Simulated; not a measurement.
Born–Oppenheimer molecular dynamics of BH₆N₂ (9 atoms, charge 0, multiplicity 2). It starts at the highest image of a converged band, a first-order saddle point between two minima.

These are results of UKS CAM-B3LYP/def2-SVP, not measurements.

```
ensemble                      : NVE (velocity Verlet)
time step                     : 0.5 fs
steps asked                   : 200
starting velocities drawn for : 300 K
seed                          : 4945
```

Frames 2.5 fs apart, positions in Å.

Velocities at 55 fs (Å/ps):

```
B 2.13 -4.07 -0.79
H -17.62 7.30 37.96
N -1.86 4.43 -4.96
H 29.19 -22.37 -1.81
H -10.04 -2.33 1.43
N 1.66 0.03 -1.01
H 5.30 0.06 4.86
H 11.05 5.77 11.42
H -37.90 -6.81 37.48
```

```xyz
9
Properties=species:S:1:pos:R:3 time_fs=55 energy_less_start_eV=-0.116 T=430
B 0.103 -0.140 -0.289
H -1.012 -0.465 2.945
N 1.297 0.166 -0.941
H 2.192 -0.286 -0.695
H 1.309 0.619 -1.822
N -1.208 0.174 -0.668
H -1.960 0.130 0.015
H -1.386 0.849 -1.415
H -1.571 -0.466 3.453
9
Properties=species:S:1:pos:R:3 time_fs=57.5 energy_less_start_eV=-0.049 T=357
B 0.108 -0.150 -0.290
H -1.060 -0.447 3.042
N 1.295 0.174 -0.950
H 2.218 -0.315 -0.711
H 1.289 0.631 -1.853
N -1.204 0.174 -0.670
H -1.944 0.129 0.020
H -1.363 0.863 -1.389
H -1.663 -0.483 3.544
9
Properties=species:S:1:pos:R:3 time_fs=60 energy_less_start_eV=-0.089 T=399
B 0.113 -0.162 -0.291
H -1.132 -0.431 3.158
N 1.301 0.177 -0.958
H 2.146 -0.286 -0.756
H 1.280 0.649 -1.896
N -1.199 0.175 -0.670
H -1.932 0.125 0.016
H -1.353 0.889 -1.378
H -1.729 -0.498 3.615
9
Properties=species:S:1:pos:R:3 time_fs=62.5 energy_less_start_eV=-0.084 T=394
B 0.118 -0.174 -0.292
H -1.194 -0.413 3.265
N 1.301 0.184 -0.970
H 2.136 -0.280 -0.790
H 1.278 0.638 -1.882
N -1.192 0.176 -0.669
H -1.938 0.119 0.013
H -1.351 0.912 -1.371
H -1.805 -0.514 3.694
9
Properties=species:S:1:pos:R:3 time_fs=65 energy_less_start_eV=-0.033 T=339
B 0.124 -0.184 -0.296
H -1.244 -0.395 3.363
N 1.294 0.193 -0.982
H 2.212 -0.313 -0.806
H 1.279 0.628 -1.866
N -1.184 0.179 -0.668
H -1.947 0.109 0.003
H -1.350 0.916 -1.350
H -1.894 -0.532 3.781
9
Properties=species:S:1:pos:R:3 time_fs=67.5 energy_less_start_eV=-0.089 T=400
B 0.129 -0.194 -0.301
H -1.320 -0.382 3.476
N 1.294 0.195 -0.989
H 2.205 -0.295 -0.833
H 1.276 0.653 -1.912
N -1.177 0.183 -0.665
H -1.948 0.093 -0.021
H -1.350 0.917 -1.334
H -1.956 -0.543 3.853
9
Properties=species:S:1:pos:R:3 time_fs=70 energy_less_start_eV=-0.029 T=336
B 0.135 -0.202 -0.309
H -1.387 -0.367 3.583
N 1.297 0.194 -0.996
H 2.142 -0.243 -0.863
H 1.268 0.671 -1.934
N -1.170 0.186 -0.659
H -1.954 0.067 -0.040
H -1.349 0.929 -1.337
H -2.026 -0.557 3.929
9
Properties=species:S:1:pos:R:3 time_fs=72.5 energy_less_start_eV=-0.115 T=428
B 0.140 -0.208 -0.319
H -1.439 -0.348 3.681
N 1.294 0.197 -1.009
H 2.189 -0.245 -0.868
H 1.253 0.663 -1.893
N -1.162 0.190 -0.653
H -1.967 0.031 -0.052
H -1.341 0.932 -1.340
H -2.112 -0.575 4.014
9
Properties=species:S:1:pos:R:3 time_fs=75 energy_less_start_eV=-0.046 T=354
B 0.145 -0.213 -0.331
H -1.518 -0.339 3.791
N 1.290 0.199 -1.020
H 2.249 -0.252 -0.862
H 1.232 0.679 -1.885
N -1.157 0.196 -0.647
H -1.967 -0.010 -0.070
H -1.329 0.919 -1.333
H -2.172 -0.583 4.087
9
Properties=species:S:1:pos:R:3 time_fs=77.5 energy_less_start_eV=-0.115 T=428
B 0.150 -0.217 -0.343
H -1.590 -0.327 3.898
N 1.295 0.194 -1.026
H 2.204 -0.208 -0.871
H 1.211 0.725 -1.927
N -1.152 0.201 -0.639
H -1.957 -0.052 -0.096
H -1.322 0.911 -1.335
H -2.238 -0.594 4.162
9
Properties=species:S:1:pos:R:3 time_fs=80 energy_less_start_eV=-0.060 T=369
B 0.153 -0.222 -0.354
H -1.644 -0.308 3.997
N 1.300 0.192 -1.037
H 2.177 -0.167 -0.878
H 1.205 0.742 -1.916
N -1.146 0.205 -0.630
H -1.958 -0.097 -0.115
H -1.327 0.913 -1.347
H -2.322 -0.612 4.246
9
Properties=species:S:1:pos:R:3 time_fs=82.5 energy_less_start_eV=-0.086 T=397
B 0.157 -0.227 -0.365
H -1.724 -0.301 4.104
N 1.296 0.194 -1.052
H 2.258 -0.167 -0.868
H 1.214 0.738 -1.866
N -1.140 0.211 -0.623
H -1.963 -0.141 -0.135
H -1.339 0.905 -1.347
H -2.380 -0.618 4.320
```

Of the whole run (100 fs, mean temperature of the second half 388 K): The conserved energy stayed within 0.42 meV per atom of its start (net change 0.083 meV per atom), so the integration is sound. A run of 0.1 ps of so small a system gives no equilibrium averages.

Run time: 3.6 min on 4 threads of Intel(R) Xeon(R) Platinum 8259CL CPU @ 2.50GHz (Skylake/Cascade Lake), with other jobs on the host, peak memory 0.2 GiB.
